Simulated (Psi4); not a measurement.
# singlet C3HN at 4 levels

Aim: a comparison of 4 runs (HF/STO-3G, B3LYP/6-31G*, HSE06/aug-cc-pVDZ) of singlet C3HN. 

The calculation is run with Psi4 1.11.

6 further runs of the same task are left out: 6 that didn't finish.

## 1. The molecule

C3HN: 5 atoms, total charge 0, spin state singlet. As SMILES of the parent species, `[CH+]=[C]C#N`. The coordinates come from a GFN2-xTB relaxation. That shape belongs to the parent species and isn't relaxed for this state.

Bond lengths: C1–C2 1.225 Å, C2–C3 1.354 Å, C3–N4 1.150 Å, C1–H5 1.070 Å. Angles: C1–C2–C3 179.6°, C2–C3–N4 178.0°, C2–C1–H5 179.1°.

## 2. A single-point energy at HF/STO-3G (run 1)

Contents of calc.py:

```python
import psi4

psi4.set_memory(1600000000)
psi4.set_num_threads(1)
psi4.set_output_file('output.dat', False)

mol = psi4.geometry("""
0 1
C     -0.469000     1.146180    -0.370260
C     -0.031310     0.059150    -0.012640
C      0.459660    -1.141590     0.375610
N      0.905610    -2.157750     0.678870
H     -0.864950     2.094010    -0.671570
symmetry c1
no_reorient
no_com
""")

psi4.set_options({
    'basis': 'STO-3G',
    'puream': True,
    'e_convergence': 1e-09,
    'd_convergence': 1e-08,
    'scf_type': 'pk',
})

E = psi4.energy('hf')
print(f'hf energy: {E:.10f} Eh')
```

On the command line:

```
$ python calc.py
```

output.dat:

```text
[...]
  Running in c1 symmetry.
[...]
  Nuclear repulsion =   77.149708878245079
[...]
  Multiplicity = 1
[...]
  Nalpha       = 13
  Nbeta        = 13
[...]
    Number of basis functions: 21
[...]
   @RHF iter   1:  -166.29476946334290   -2.18355e+00   1.94260e-02 DIIS/ADIIS
[...]
   @RHF iter  12:  -166.40137506227009   -1.33582e-12   7.45281e-09 DIIS
[...]
    Orbital Energies [Eh]
    ---------------------
    Doubly Occupied:
       1A    -15.389461     2A    -11.106359     3A    -11.071585
       4A    -11.064793     5A     -1.195123     6A     -1.011336
       7A     -0.827127     8A     -0.678116     9A     -0.499210
      10A     -0.497098    11A     -0.497076    12A     -0.352817
      13A     -0.352807
[...]
  @RHF Final Energy:  -166.40137506227009
   => Energetics <=
    Nuclear Repulsion Energy =             77.1497088782450788
    One-Electron Energy =                -378.0163549948239279
    Two-Electron Energy =                 134.4652710543087721
    Total Energy =                       -166.4013750622700911
[...]
 Multipole Moments:
 ------------------------------------------------------------------------------------
     Multipole            Electronic (a.u.)      Nuclear  (a.u.)        Total (a.u.)
 ------------------------------------------------------------------------------------
 L = 1.  Multiply by 2.5417464519 to convert [e a0] to [Debye]
 Dipole X            :        -10.3563293            9.8840613           -0.4722680
 Dipole Y            :         24.9775355          -23.8630836            1.1144519
 Dipole Z            :         -7.9754569            7.6284086           -0.3470483
 Magnitude           :                                                    1.2591595
[...]
```

On the terminal:

```text
hf energy: -166.4013750623 Eh
```

Run time: 4.8 s. Hardware: 1 thread of Intel Xeon at 2.50GHz (Skylake/Cascade Lake), shared host; peak memory 0.18 GiB.

## 3. Energy and forces at B3LYP/6-31G(d) (spherical functions) (run 2)

Contents of input.dat:

```
memory 1.6 GB

molecule molecule1 {
  0 1
  C     -0.469000     1.146180    -0.370260
  C     -0.031310     0.059150    -0.012640
  C      0.459660    -1.141590     0.375610
  N      0.905610    -2.157750     0.678870
  H     -0.864950     2.094010    -0.671570
  units angstrom
  symmetry c1
  no_reorient
  no_com
}

set {
  puream               true
  e_convergence        1e-09
  d_convergence        1e-08
  scf_type             pk
  dft_radial_points    99
  dft_spherical_points 590
}

energy_value, wavefunction = gradient('b3lyp/6-31G*', return_wfn=True)
oeprop(wavefunction, 'MULLIKEN_CHARGES', 'MAYER_INDICES', 'DIPOLE')
```

On the command line:

```
$ psi4 input.dat output.dat -n 1
```

output.dat:

```text
[...]
  Running in c1 symmetry.
[...]
  Nuclear repulsion =   77.149708878245079
[...]
  Multiplicity = 1
[...]
  Nalpha       = 13
  Nbeta        = 13
[...]
    Number of basis functions: 58
[...]
   @RKS iter   1:  -169.39394782384068   -5.05591e-01   9.73766e-03 ADIIS/DIIS
[...]
   @RKS iter  11:  -169.56631281894448   -1.08002e-12   4.39623e-09 DIIS
[...]
  @RKS Final Energy:  -169.56631281894448
   => Energetics <=
    Nuclear Repulsion Energy =             77.1497088782450788
    One-Electron Energy =                -379.9979450853452363
    Two-Electron Energy =                 152.2296383503639845
    DFT Exchange-Correlation Energy =     -18.9477149622083019
    Empirical Dispersion Energy =           0.0000000000000000
    VV10 Nonlocal Energy =                  0.0000000000000000
    Total Energy =                       -169.5663128189444819
[...]
  -Total Gradient:
     Atom            X                  Y                   Z
    ------   -----------------  -----------------  -----------------
       1       -0.009234630196     0.024765393223    -0.008717266664
       2        0.018039873075    -0.042934285738     0.013520793693
       3        0.007088113305    -0.020185323650     0.007460186916
       4       -0.014734704456     0.036420150310    -0.011902679259
       5       -0.001157963333     0.001933711222    -0.000361376446
[...]
  Mulliken Charges: (a.u.)
   Center  Symbol    Alpha    Beta     Spin     Total
       1     C     3.25447  3.25447  0.00000 -0.50894
       2     C     2.69576  2.69576  0.00000  0.60848
       3     C     3.04463  3.04463  0.00000 -0.08927
       4     N     3.62772  3.62772  0.00000 -0.25544
       5     H     0.37742  0.37742  0.00000  0.24517
   Total alpha = 13.00000, Total beta = 13.00000, Total charge = -0.00000
  Mayer Bond Indices:
[...]
```

Wall time 21 s (1 thread of Intel Xeon at 2.50GHz (Skylake/Cascade Lake), shared host); peak memory 0.63 GiB.

Run 3 isn't shown in full; the table further down has it.

## 4. Energy and forces at HSE06/aug-cc-pVDZ (run 4)

Contents of run.py:

```python
import psi4

psi4.set_memory(1600000000)
psi4.set_num_threads(1)
psi4.core.set_output_file('psi4.out', False)

molecule = psi4.geometry("""
0 1
C     -0.88628155     2.16596629    -0.69968999
C     -0.05916732     0.11177730    -0.02388614
C      0.86863151    -2.15729245     0.70980003
N      1.71135488    -4.07755655     1.28287837
H     -1.63451861     3.95710540    -1.26908337
units au
symmetry c1
no_reorient
no_com
""")

options = {'basis': 'aug-cc-pVDZ', 'puream': True, 'e_convergence': 1e-09, 'd_convergence': 1e-08, 'scf_type': 'pk', 'dft_radial_points': 99, 'dft_spherical_points': 590}
psi4.set_options(options)

E, wfn = psi4.gradient('HSE06', return_wfn=True)
psi4.oeprop(wfn, 'MAYER_INDICES', 'LOWDIN_CHARGES', 'WIBERG_LOWDIN_INDICES', title='HSE06')
print('gradient / Eh bohr^-1')
print(E.np.round(6))
print(f'energy = {wfn.energy():.10f} Eh')
```

On the command line:

```
$ python run.py
```

psi4.out:

```text
[...]
  Running in c1 symmetry.
[...]
  Nuclear repulsion =   77.149708885889410
[...]
  Multiplicity = 1
[...]
  Nalpha       = 13
  Nbeta        = 13
[...]
    Number of basis functions: 101
[...]
   @RKS iter   1:  -169.19677622731055   -6.31721e-01   5.85701e-03 ADIIS/DIIS
[...]
   @RKS iter  11:  -169.39867238696382   -1.56035e-11   6.48692e-09 DIIS
[...]
    Orbital Energies [Eh]
    ---------------------
    Doubly Occupied:
       1A    -14.415899     2A    -10.295253     3A    -10.293645
       4A    -10.291484     5A     -0.954825     6A     -0.827068
       7A     -0.696179     8A     -0.564009     9A     -0.411617
      10A     -0.411613    11A     -0.394202    12A     -0.314437
      13A     -0.314427
[...]
  @RKS Final Energy:  -169.39867238696382
   => Energetics <=
    Nuclear Repulsion Energy =             77.1497088858894102
    One-Electron Energy =                -379.7211781430813176
    Two-Electron Energy =                 151.1859426833498503
    DFT Exchange-Correlation Energy =     -18.0131458131217812
    Empirical Dispersion Energy =           0.0000000000000000
    VV10 Nonlocal Energy =                  0.0000000000000000
    Total Energy =                       -169.3986723869638240
[...]
  -Total Gradient:
     Atom            X                  Y                   Z
    ------   -----------------  -----------------  -----------------
       1       -0.008829547036     0.023517084808    -0.008221452568
       2        0.017030455984    -0.040288832786     0.012590413121
       3        0.004061901068    -0.013025664959     0.005234384276
       4       -0.012290609073     0.030701997844    -0.010142910453
       5        0.000023393740    -0.000892432761     0.000535127529
[...]
```

Standard output:

```text
gradient / Eh bohr^-1
[[-8.8300e-03  2.3517e-02 -8.2210e-03]
 [ 1.7030e-02 -4.0289e-02  1.2590e-02]
 [ 4.0620e-03 -1.3026e-02  5.2340e-03]
 [-1.2291e-02  3.0702e-02 -1.0143e-02]
 [ 2.3000e-05 -8.9200e-04  5.3500e-04]]
energy = -169.3986723870 Eh
```

Wall time 2.1 min (1 thread of Intel Xeon at 2.50GHz (Skylake/Cascade Lake), shared host); peak memory 0.79 GiB.

## 5. Overview of the runs

```
run                               level      task         integration grid  energy (Eh)  dipole moment (D)  HOMO energy (eV)  LUMO energy (eV)  wall time
  1                           HF/STO-3G    energy                        –  -166.401375               3.20             -9.60              6.35      4.8 s
  2  B3LYP/6-31G* (spherical functions)  gradient  99 radial × 590 angular  -169.566313               3.83             -8.35             -1.52       21 s
  3  B3LYP/6-31G* (Cartesian functions)    energy  99 radial × 590 angular  -169.570764               3.83             -8.36             -1.52       15 s
  4                   HSE06/aug-cc-pVDZ  gradient  99 radial × 590 angular  -169.398672               3.90             -8.56             -2.14    2.1 min
```

## 6. Summary of results

| quantity | value |
| --- | --- |
| run 4: total energy | -169.39867 Eh |
| run 4: dipole moment | 3.90 D |
| run 4: HOMO energy | -8.56 eV |
| run 4: LUMO energy | -2.14 eV |
| run 4: HOMO–LUMO gap | 6.42 eV |
| run 4: largest force on an atom | 2.341 eV/Å |

What this shows: The dipole moment (its size) runs from 3.20 D (HF/STO-3G) to 3.90 D (HSE06/aug-cc-pVDZ). The two ends differ in method and basis. The HOMO–LUMO gap runs from 6.42 eV (HSE06/aug-cc-pVDZ) to 15.95 eV (HF/STO-3G). Totals of different functionals can't be ranked against each other. In run 1 the basis is minimal, so the values are rough. All runs together took 2.7 min, the longest 2.1 min.
